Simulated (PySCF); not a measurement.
# B2PLYP/aug-cc-pVDZ run of C2H3FO (acetyl fluoride)

What is the energy change on altering one bond length of C2H3FO (acetyl fluoride) at B2PLYP/aug-cc-pVDZ? The job is set up through a Python script.

The results are computed with PySCF 2.14.0.

2 further runs of the same task are left out: 2 set aside as unsound or not needed. Runs told in other sessions of the task aren't counted.

**1. The structure to begin with**

The species is C2H3FO (7 atoms), meant as a singlet with charge 0. As SMILES, `CC(=O)F`. The coordinates come from a GFN2-xTB relaxation.

Bond lengths: C1–C2 1.485 Å, C2–O3 1.178 Å, C2–F4 1.369 Å, C1–H5 1.085 Å, C1–H6 1.089 Å, C1–H7 1.089 Å. Angles: C1–C2–O3 130.8°, C1–C2–F4 110.2°, O3–C2–F4 119.0°, C2–C1–H5 110.1°, C2–C1–H6 109.3°, C2–C1–H7 109.1°, H5–C1–H6 110.5°, H5–C1–H7 110.2°, H6–C1–H7 107.7°.

**2. A single-point energy at B2PLYP/aug-cc-pVDZ**

Input file calc.py:

```python
from pyscf import gto, dft, mp

system = gto.M(
    atom='''
C        0.487480       0.014070       0.446580
C       -0.696460      -0.034420      -0.448050
O       -1.843570      -0.137060      -0.201820
F       -0.304710       0.066810      -1.755740
H        0.179210      -0.110540       1.479800
H        1.186800      -0.769790       0.161010
H        0.991240       0.970930       0.318210
''',
    verbose=3,
    max_memory=1860,
    basis='aug-cc-pvdz',
)

calc0 = dft.RKS(system, xc='0.53*HF + 0.47*B88, 0.73*LYP')
calc0.grids.level = 5
calc0.conv_tol = 1e-10
calc0.kernel()
if not calc0.converged:
    calc0 = calc0.newton().run(calc0.mo_coeff, calc0.mo_occ)

pt = mp.MP2(calc0, frozen=4).run()
etot = calc0.e_tot + 0.27 * pt.e_corr
print('PT2 part  %.8f' % (0.27 * pt.e_corr))
print('E = %.10f Eh' % etot)
```

On the command line:

```bash
$ OMP_NUM_THREADS=1 python calc.py
```

What it wrote:

```text
converged SCF energy = -252.699047615023
E(RMP2) = -253.524665577975  E_corr = -0.825617962952039
E(SCS-RMP2) = -253.499811681098  E_corr = -0.800764066075649
PT2 part  -0.22291685
E = -252.9219644650 Eh
```

Run time: 27 s. Hardware: 1 thread of Arm Neoverse V1, shared host; peak memory 0.65 GiB.

**3. The distorted shape, same level**

Input file calc.py:

```python
from pyscf import gto, dft, mp

molecule = gto.Mole()
molecule.atom = '''
C      0.277665     0.249249     0.532259
C     -0.906275     0.200759    -0.362371
O     -2.053385     0.098119    -0.116141
F     -0.514525     0.301989    -1.670061
H     -0.030605     0.124639     1.565479
H      1.186800    -0.769790     0.161010
H      0.781425     1.206109     0.403889
'''
molecule.charge = 0
molecule.basis = 'aug-cc-pvdz'
molecule.max_memory = 1860
molecule.verbose = 4
molecule.build()

ks = dft.RKS(molecule)
ks.xc = '0.53*HF + 0.47*B88, 0.73*LYP'
ks.grids.level = 5
ks.conv_tol = 1e-10
ks.kernel()
if not ks.converged:
    ks = ks.newton().run(ks.mo_coeff, ks.mo_occ)

pt = mp.MP2(ks, frozen=4).run()
etot = ks.e_tot + 0.27 * pt.e_corr
print('PT2 part  %.8f' % (0.27 * pt.e_corr))
print('E = %.10f Eh' % etot)
```

On the command line:

```bash
$ OMP_NUM_THREADS=1 python calc.py
```

What it wrote:

```text
PySCF version 2.14.0

[... 79 lines left out ...]
converged SCF energy = -252.660649678314
[... 1 line left out ...]
******** <class 'pyscf.mp.mp2.RMP2'> ********
nocc = 12, nmo = 115
frozen orbitals 4
E(RMP2) = -253.494986275556  E_corr = -0.83433659724278
E(SCS-RMP2) = -253.471083842013  E_corr = -0.810434163698964
E_corr(same-spin) = -0.220118945760428
E_corr(oppo-spin) = -0.614217651482351
PT2 part  -0.22527088
E = -252.8859205596 Eh
```

It took 27 s on 1 thread of Arm Neoverse V1, shared host; peak memory 0.65 GiB.

**4. What came out**

At B2PLYP/aug-cc-pVDZ, 4 core orbitals frozen:

| quantity | value |
| --- | --- |
| first shape: total energy | -252.92196 Eh |
| first shape: dipole moment (SCF part) | 3.20 D |
| first shape: HOMO energy (SCF part's orbitals) | -10.73 eV |
| first shape: LUMO energy (SCF part's orbitals) | 0.14 eV |
| first shape: HOMO–LUMO gap (SCF part's orbitals) | 10.87 eV |
| distorted shape: total energy | -252.88592 Eh |
| distorted shape: dipole moment (SCF part) | 3.14 D |
| distorted shape: HOMO energy (SCF part's orbitals) | -10.71 eV |
| distorted shape: LUMO energy (SCF part's orbitals) | -0.11 eV |
| distorted shape: HOMO–LUMO gap (SCF part's orbitals) | 10.60 eV |
| energy change with the C1–H6 bond stretched from 1.089 to 1.415 Å | 0.981 eV |

With the C1–H6 bond stretched from 1.089 to 1.415 Å the energy rises by 0.98 eV (22.6 kcal/mol). The first shape isn't relaxed at this level, so the change isn't measured from a minimum. Mulliken charges (distorted shape) run from -0.52 on F4 to +0.78 on C2; in a basis this large or diffuse they mean little.
